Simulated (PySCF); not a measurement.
# C3H7NO2: the cost of one run

The runs use PySCF 2.14.0, with density-fitted response routines of our own; the level of theory stands in each step. All values are computed, except where a source is named. Atoms count from 0, in the outputs and in this text.

## 1. Starting geometry

13 atoms, charge 0, multiplicity 1; geometry from: GFN2-xTB. The atoms were then displaced at random by about 0.01 Å, so the start is not that level's minimum.

Bonds of the start (Å): C0–C1 1.49, C1–C2 1.52, C2–N3 1.51, N3–O4 1.19, N3–O5 1.21, C0–H6 1.09, C0–H7 1.11, C0–H8 1.11, C1–H9 1.08, C1–H10 1.10, C2–H11 1.08, C2–H12 1.08.

## 2. Relaxing the molecule at PBE0-D3(BJ)/def2-SVP

Job settings and geometry (Å):

```
{"job": {"xc": "PBE0", "basis": "def2-SVP", "d3": "d3bj", "grid": 1, "shake": 0.01, "kind": "geom"}, "charge": 0, "multiplicity": 1}
C     -1.418140     0.436510     0.189920
C     -0.508480    -0.737150     0.052610
C      0.796780    -0.360090    -0.638470
N      1.638490     0.476900     0.289400
O      2.248220    -0.107970     1.124120
O      1.524770     1.677590     0.166270
H     -2.324920     0.175070     0.730710
H     -1.718740     0.830430    -0.801000
H     -0.962180     1.284570     0.739790
H     -0.986510    -1.515230    -0.527040
H     -0.288780    -1.152110     1.048300
H      0.635220     0.219990    -1.529860
H      1.370060    -1.245400    -0.855070
```

The run is started by

```console
OMP_NUM_THREADS=1 python probes_run.py task.json out
```

One launch serves the whole session: the jobs run in the order shown.

Q: Estimate the wall time and peak memory of this first job on 1 thread of Arm Neoverse V1, shared host.

About 82 s, with a peak of 0.52 GiB.
